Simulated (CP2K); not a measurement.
# SiH3Cl (chlorosilane): GFN1-xTB, part 2 of 2

CP2K 2026.2. The steps go on from the part before.

## Step 3: The distorted shape, same level

molecule.xyz reads:

```xyz
5

Si    -0.017442    -1.753530     0.057658
Cl     1.932858    -2.285630     0.418458
H     -0.856342    -2.260430     1.167658
H     -0.440142    -2.357830    -1.226342
H     -0.190800     1.495400    -0.104700
```

mol.inp reads:

```
&GLOBAL
  PROJECT mol
  RUN_TYPE ENERGY
  PRINT_LEVEL MEDIUM
&END GLOBAL

&FORCE_EVAL
  METHOD Quickstep
  &DFT
    ! Quickstep
    &QS
      METHOD XTB
      EPS_DEFAULT 1.0E-10
      &XTB
        GFN_TYPE TBLITE
        &TBLITE
          METHOD GFN1
        &END TBLITE
        CHECK_ATOMIC_CHARGES F
      &END XTB
    &END QS
    &POISSON
      PERIODIC NONE
      POISSON_SOLVER ANALYTIC
    &END POISSON
    &SCF
      SCF_GUESS ATOMIC
      EPS_SCF 1.0E-07
      MAX_SCF 150
      ADDED_MOS 4
      &DIAGONALIZATION
        ALGORITHM STANDARD
      &END DIAGONALIZATION
      &MIXING
        METHOD DIRECT_P_MIXING
        ALPHA 0.4
      &END MIXING
    &END SCF
    ! extra output
    &PRINT
      &MOMENTS
        PERIODIC F
        REFERENCE COM
        MAX_MOMENT 1
      &END MOMENTS
      &MO ON
        ENERGIES T
        OCCUPATION_NUMBERS T
        NDIGITS 6
        &EACH
          QS_SCF 0
        &END EACH
        ADD_LAST NUMERIC
      &END MO
      &HIRSHFELD OFF
      &END HIRSHFELD
    &END PRINT
  &END DFT
  ! atoms, cell and kinds
  &SUBSYS
    &CELL
      ABC 10.8 11.9 10.4
      PERIODIC NONE
    &END CELL
    &TOPOLOGY
      COORD_FILE_NAME molecule.xyz
      COORD_FILE_FORMAT XYZ
      &CENTER_COORDINATES
      &END CENTER_COORDINATES
    &END TOPOLOGY
  &END SUBSYS
&END FORCE_EVAL
```

Run with:

```console
OMP_NUM_THREADS=1 cp2k.psmp mol.inp > mol.out
```

The program printed:

```text
CP2K| version string:                                       CP2K version 2026.2
 CP2K| Input file name                                                   mol.inp

 GLOBAL| Basis set file name                                           BASIS_SET
 GLOBAL| Potential file name                                           POTENTIAL
 GLOBAL| Coordinate file name                                       molecule.xyz
 GLOBAL| Method name                                                        CP2K
 GLOBAL| Project name                                                        mol
 GLOBAL| Run type                                                         ENERGY
 GLOBAL| FFT library                                                       FFTW3
 GLOBAL| Diagonalization library                                       ScaLAPACK
 GLOBAL| Global print level                                               MEDIUM
 GLOBAL| Total number of message passing processes                             1
 GLOBAL| Number of threads for this process                                    1
 GLOBAL| CPU model name                                                  UNKNOWN

 CELL| Volume [angstrom^3]:                                          1336.608000
 CELL| Vector a [angstrom]:      10.800     0.000     0.000   |a| =    10.800000
 CELL| Vector b [angstrom]:       0.000    11.900     0.000   |b| =    11.900000
 CELL| Vector c [angstrom]:       0.000     0.000    10.400   |c| =    10.400000
 CELL| Angle (b,c), alpha [degree]:                                    90.000000
 CELL| Angle (a,c), beta  [degree]:                                    90.000000
 CELL| Angle (a,b), gamma [degree]:                                    90.000000
 CELL| Numerically orthorhombic:                                             YES
 CELL| Periodicity                                                          NONE

 GENERATE| WARNING:: No connections detected for Hydrogen - Atom Nr:         5 !
 GENERATE|  Preliminary Number of Bonds generated:                             0
 GENERATE|  Achieved consistency in connectivity generation.

                  #####   #####        #     #   #     #       #
                 #     # #     #      #    ##### #     #   # #####  ####
                 #     # #           #       #   ###   #       #   #    #
                 #     #  #####     #        #   #  #  #   #   #   ######
                 #   # #       #   #         #   #   # #   #   #   #
                 #    #  #     #  #          #   #  #  # # #   #    #   #
                  #### #  #####  #           #   ###   ##  #   #     ###

                                   GFN1-xTB
                                 Version 0.0
                            Johann V. Pototschnig

 xTB| Parameter file                                             xTB1_parameters
 xTB| Basis expansion STO-NG                                                   6
 xTB| Basis expansion STO-NG for Hydrogen                                      4
 xTB| Repulsive pair potential accuracy                               0.1000E-09
 xTB| Repulsive enhancement factor                                      0.000000
 xTB| Halogen interaction potential                                            T
 xTB| Halogen interaction potential cutoff radius                         20.000
 xTB| Nonbonded interactions                                                   F
 xTB| vdW potential type:                                              DFTD3(BJ)
 xTB| D3 Dispersion: Parameter                                         dftd3.dat
 xTB| Huckel constants ks kp kd                        1.850     2.250     2.000
 xTB| Huckel constants ksp k2sh                                  2.080     2.850
 xTB| Mataga-Nishimoto exponent                                            2.000
 xTB| Repulsion potential exponent                                         1.500
 xTB| Coordination number scaling kcn(s) kcn(p) kc     0.006    -0.003    -0.005
 xTB| Electronegativity scaling                                           -0.007
 xTB| Halogen potential scaling kxr kx2                          1.300     0.440
 xTB| SCC mixer:                                                       AUTO
 xTB| tblite accuracy:                                                 1.000E+00
 xTB| tblite SCC mixer damping:                                            0.400
 xTB| tblite SCC mixer iterations:                                           250
 xTB| tblite SCC mixer memory:                                               250
 xTB| tblite SCC mixer solver:                                         GVD
 xTB| tblite SCC mixer omega0:                                         1.000E-02
 xTB| tblite SCC mixer min weight:                                     1.000E+00
 xTB| tblite SCC mixer max weight:                                     1.000E+05
 xTB| tblite SCC mixer weight factor:                                  1.000E-02

 ATOMIC KIND INFORMATION

  1. Atomic kind: Si                                    Number of atoms:       1

     Orbital Basis Set                                                 Si_STO-6G

       Number of orbital shell sets:                                           3
       Number of orbital shells:                                               3
       Number of primitive Cartesian functions:                               16
       Number of Cartesian basis functions:                                   10
       Number of spherical basis functions:                                    9
       Norm type:                                                              3

     AE Potential information for                                        Silicon
       Gaussian exponent of the core charge distribution:               1.623245
       Electronic configuration (s p d ...):                       2   2   0   0

  2. Atomic kind: Cl                                    Number of atoms:       1

     Orbital Basis Set                                                 Cl_STO-6G

       Number of orbital shell sets:                                           3
       Number of orbital shells:                                               3
       Number of primitive Cartesian functions:                               16
       Number of Cartesian basis functions:                                   10
       Number of spherical basis functions:                                    9
       Norm type:                                                              3

     AE Potential information for                                       Chlorine
       Gaussian exponent of the core charge distribution:               2.040608
       Electronic configuration (s p d ...):                       2   5   0   0

  3. Atomic kind: H                                     Number of atoms:       3

     Orbital Basis Set                                                 H _STO-7G

       Number of orbital shell sets:                                           2
       Number of orbital shells:                                               2
       Number of primitive Cartesian functions:                               11
       Number of Cartesian basis functions:                                    2
       Number of spherical basis functions:                                    2
       Norm type:                                                              3

     AE Potential information for                                       Hydrogen
       Gaussian exponent of the core charge distribution:              12.500000
       Electronic configuration (s p d ...):                       1   0   0   0

 MOLECULE KIND INFORMATION

 All atoms are their own molecule, skipping detailed information

 TOTAL NUMBERS AND MAXIMUM NUMBERS

  Total number of            - Atomic kinds:                                   3
                             - Atoms:                                          5
                             - Shell sets:                                    12
                             - Shells:                                        12
                             - Primitive Cartesian functions:                 65
                             - Cartesian basis functions:                     26
                             - Spherical basis functions:                     24

  Maximum angular momentum of the orbital basis functions:                     2

 MODULE QUICKSTEP: ATOMIC COORDINATES IN ANGSTROM

   Atom Kind Element         X             Y             Z       Z(eff)     Mass
      1    1 Si   14      4.844300      4.627685      5.287000   4.0000  28.0855
      2    2 Cl   17      6.794600      4.095585      5.647800   7.0000  35.4530
      3    3 H     1      4.005400      4.120785      6.397000   1.0000   1.0079
      4    3 H     1      4.421600      4.023385      4.003000   1.0000   1.0079
      5    3 H     1      4.670942      7.876615      5.124642   1.0000   1.0079

 SCF PARAMETERS         Density guess:                                    ATOMIC
                        --------------------------------------------------------
                        max_scf:                                             150
                        max_scf_history:                                       0
                        max_diis:                                              4
                        --------------------------------------------------------
                        eps_scf:                                        1.00E-07
                        eps_scf_history:                                0.00E+00
                        eps_diis:                                       1.00E-01
                        eps_eigval:                                     1.00E-05
                        --------------------------------------------------------
                        level_shift [a.u.]:                             0.000000
                        added MOs                                        17    0
                        --------------------------------------------------------
                        Mixing method:                           DIRECT_P_MIXING
                        --------------------------------------------------------
                        Smear method:                                FERMI_DIRAC
                        Electronic temperature [K]:                        300.0
                        Electronic temperature [a.u.]:                  9.50E-04
                        Accuracy threshold:                             1.00E-06
                        --------------------------------------------------------
                        No outer SCF

 PW_GRID| Information for grid number                                          1
 PW_GRID| Cutoff [a.u.]                                                      1.0
 PW_GRID| spherical cutoff:                                                   NO
 PW_GRID|   Bounds   1             -4       4                Points:           9
 PW_GRID|   Bounds   2             -6       5                Points:          12
 PW_GRID|   Bounds   3             -4       4                Points:           9
 PW_GRID| Volume element (a.u.^3)   9.280         Volume (a.u.^3)      9019.8780
 PW_GRID| Grid span                                                    FULLSPACE

 POISSON| Solver                                                        ANALYTIC
 POISSON| Periodicity                                                       NONE

 Extrapolation method: initial_guess

 Number of electrons:                                                         14
 Number of occupied orbitals:                                                  7
 Number of molecular orbitals:                                                24

 Number of orbital functions:                                                 24
 Number of independent orbital functions:                                     24

 SCF WAVEFUNCTION OPTIMIZATION

  Step     Update method      Time    Convergence         Total energy    Change
  ------------------------------------------------------------------------------
     1 TBLite/Diag 0.40E+00    0.0     1.79658445        -7.4892324516 -7.49E+00
     2 TBLite/Diag 0.40E+00    0.0     1.63907290        -7.4057561239  8.35E-02
     3 TBLite/Diag 0.40E+00    0.0     1.03275667        -7.5614290140 -1.56E-01
     4 TBLite/Diag 0.40E+00    0.0     0.38623262        -7.4195539465  1.42E-01
     5 TBLite/Diag 0.40E+00    0.0     0.43938424        -7.5802691505 -1.61E-01
     6 TBLite/Diag 0.40E+00    0.0     0.41210119        -7.6282879141 -4.80E-02
     7 TBLite/Diag 0.40E+00    0.0     0.40619547        -7.5829599790  4.53E-02
     8 TBLite/Diag 0.40E+00    0.0     0.48766501        -7.6280508970 -4.51E-02
     9 TBLite/Diag 0.40E+00    0.0     0.08702563        -7.6288831738 -8.32E-04
    10 TBLite/Diag 0.40E+00    0.0     0.02217995        -7.6290842923 -2.01E-04
    11 TBLite/Diag 0.40E+00    0.0     0.01132543        -7.6290860383 -1.75E-06
    12 TBLite/Diag 0.40E+00    0.0     0.00364569        -7.6290934996 -7.46E-06
    13 TBLite/Diag 0.40E+00    0.0     0.00090648        -7.6290941485 -6.49E-07
    14 TBLite/Diag 0.40E+00    0.0     0.00080981        -7.6290943529 -2.04E-07
    15 TBLite/Diag 0.40E+00    0.0     0.00002559        -7.6290943554 -2.55E-09
    16 TBLite/Diag 0.40E+00    0.0     0.00007182        -7.6290943570 -1.60E-09
    17 TBLite/Diag 0.40E+00    0.0     0.00000156        -7.6290943570 -4.39E-12
    18 TBLite/Diag 0.40E+00    0.0     0.00000360        -7.6290943570 -3.01E-12
    19 TBLite/Diag 0.40E+00    0.0     0.00000011        -7.6290943570 -5.33E-15
    20 TBLite/Diag 0.40E+00    0.0     6.5914E-09        -7.6290943570  2.66E-15

  *** SCF run converged in    20 steps ***

  Core Hamiltonian energy:                                     -7.66168363740986
  Repulsive potential energy:                                   0.02632055565595
  Electrostatic energy:                                         0.00753066896558
  Self-consistent dispersion energy:                            0.00000000000000
  Non-self consistent dispersion energy:                       -0.00126194425085
  Correction for halogen bonding:                               0.00000000000000
  Electronic entropic energy:                                  -0.00000000000095
  Fermi energy:                                                -0.34047521870198

  Total energy:                                                -7.62909435704013
  Total energy (extrapolated to T->0):                         -7.62909435703965

 MULLIKEN POPULATION ANALYSIS

  # Atom   Element   Kind        Atomic population                    Net charge
       1     Si         1                 3.670974                      0.329026
       2     Cl         2                 7.055542                     -0.055542
       3     H          3                 1.045545                     -0.045545
       4     H          3                 1.045527                     -0.045527
       5     H          3                 1.182411                     -0.182411
 # Total charge                          14.000000                      0.000000

 TB_DIPOLE| Dipole type                                             non-periodic
 TB_DIPOLE| Ref. Point [Bohr]      11.07635839       8.27065950      10.34451018
 TB_DIPOLE| Moment [a.u.]          -0.03637596      -0.96846074       0.03302875
 TB_DIPOLE| Moment [Debye]         -0.09245847      -2.46158144       0.08395070
 TB_DIPOLE| Derivative [a.u.]       0.00000000       0.00000000       0.00000000

 MO| EIGENVALUES AND OCCUPATION NUMBERS
 MO|
 MO|  Index      Eigenvalue [a.u.]        Eigenvalue [eV]             Occupation
 MO|      1              -0.931533             -25.348290               2.000000
 MO|      2              -0.620763             -16.891807               2.000000
 MO|      3              -0.504775             -13.735632               2.000000
 MO|      4              -0.502902             -13.684670               2.000000
 MO|      5              -0.496342             -13.506164               2.000000
 MO|      6              -0.473614             -12.887679               2.000000
 MO|      7              -0.364589              -9.920967               2.000000
 MO|      8              -0.316362              -8.608638               0.000000
 MO|      9              -0.210416              -5.725704               0.000000
 MO|     10              -0.181616              -4.942021               0.000000
 MO|     11              -0.154771              -4.211542               0.000000
 MO|     12              -0.088193              -2.399860               0.000000
 MO|     13              -0.087399              -2.378260               0.000000
 MO|     14              -0.072845              -1.982211               0.000000
 MO|     15              -0.066333              -1.805017               0.000000
 MO|     16              -0.059320              -1.614173               0.000000
 MO|     17              -0.058201              -1.583724               0.000000
 MO|     18              -0.036815              -1.001790               0.000000
 MO|     19              -0.004784              -0.130181               0.000000
 MO|     20               0.047980               1.305594               0.000000
 MO|     21               0.050625               1.377579               0.000000
 MO|     22               0.419527              11.415917               0.000000
 MO|     23               0.999173              27.188877               0.000000
 MO|     24               1.272121              34.616174               0.000000
 MO| Sum:                                                              14.000000
 MO| E(Fermi):           -0.340475 a.u.         -9.264802 eV

 ENERGY| Total FORCE_EVAL ( QS ) energy [hartree]             -7.629094357040127

 MEMORY| Estimated peak process memory [MiB]                                 143

 -------------------------------------------------------------------------------
 ----                             MULTIGRID INFO                            ----
 -------------------------------------------------------------------------------
 total grid count     :          1892              cutoff [a.u.]            1.00

 -------------------------------------------------------------------------------
 -                                                                             -
 -                                T I M I N G                                  -
 -                                                                             -
 -------------------------------------------------------------------------------
 SUBROUTINE                       CALLS  ASD         SELF TIME        TOTAL TIME
                                MAXIMUM       AVERAGE  MAXIMUM  AVERAGE  MAXIMUM
 CP2K                                 1  1.0    0.002    0.002    0.028    0.028
 qs_energies                          1  2.0    0.000    0.000    0.021    0.021
 scf_env_do_scf                       1  3.0    0.000    0.000    0.019    0.019
 scf_env_do_scf_inner_loop           20  4.0    0.001    0.001    0.019    0.019
 qs_scf_new_mos                      20  5.0    0.000    0.000    0.015    0.015
 calculate_dm_sparse                 21  6.0    0.000    0.000    0.009    0.009
 cp_dbcsr_plus_fm_fm_t               21  7.0    0.000    0.000    0.009    0.009
 dbcsr_multiply_generic              21  8.0    0.000    0.000    0.007    0.007
 make_m2s                            42  9.0    0.000    0.000    0.004    0.004
 qs_init_subsys                       1  2.0    0.001    0.001    0.004    0.004
 copy_dbcsr_to_fm                    41  6.4    0.000    0.000    0.003    0.003
 qs_diis_b_step                      19  6.0    0.000    0.000    0.003    0.003
 dbcsr_complete_redistribute         83  8.2    0.001    0.001    0.003    0.003
 eigensolver                         21  6.0    0.001    0.001    0.002    0.002
 copy_fm_to_dbcsr                    42  8.0    0.000    0.000    0.002    0.002
 -------------------------------------------------------------------------------

 -------------------------------------------------------------------------------
```

It took 0.22 s on 1 thread of Arm Neoverse V2, shared host.

## Step 4: Results

What follows sums up all 2 parts.

Level: GFN1-xTB.

| quantity | value |
| --- | --- |
| first shape: total energy | -7.80342 Eh |
| first shape: dipole moment (from atomic charges alone) | 0.34 D |
| first shape: HOMO energy | -12.61 eV |
| first shape: LUMO energy | -5.51 eV |
| first shape: HOMO–LUMO gap | 7.10 eV |
| distorted shape: total energy | -7.62909 Eh |
| distorted shape: dipole moment (from atomic charges alone) | 2.46 D |
| distorted shape: HOMO energy | -9.92 eV |
| distorted shape: LUMO energy | -8.61 eV |
| distorted shape: HOMO–LUMO gap | 1.31 eV |
| energy change with the Si1–H5 bond stretched from 1.481 to 3.258 Å | 4.744 eV |

**Reading.** One bond (distorted shape) is far stretched, which a spin-restricted single reference describes badly. With the Si1–H5 bond stretched from 1.481 to 3.258 Å the energy rises by 4.74 eV (458 kJ/mol). The first shape isn't relaxed at this level, so the change isn't measured from a minimum. A restricted reference can't describe the breaking bond well at this length. The dipole (first shape) comes from point charges on the atoms alone, without atomic dipoles, so it is partial. The dipole (distorted shape) comes from point charges on the atoms alone, without atomic dipoles, so it is partial.
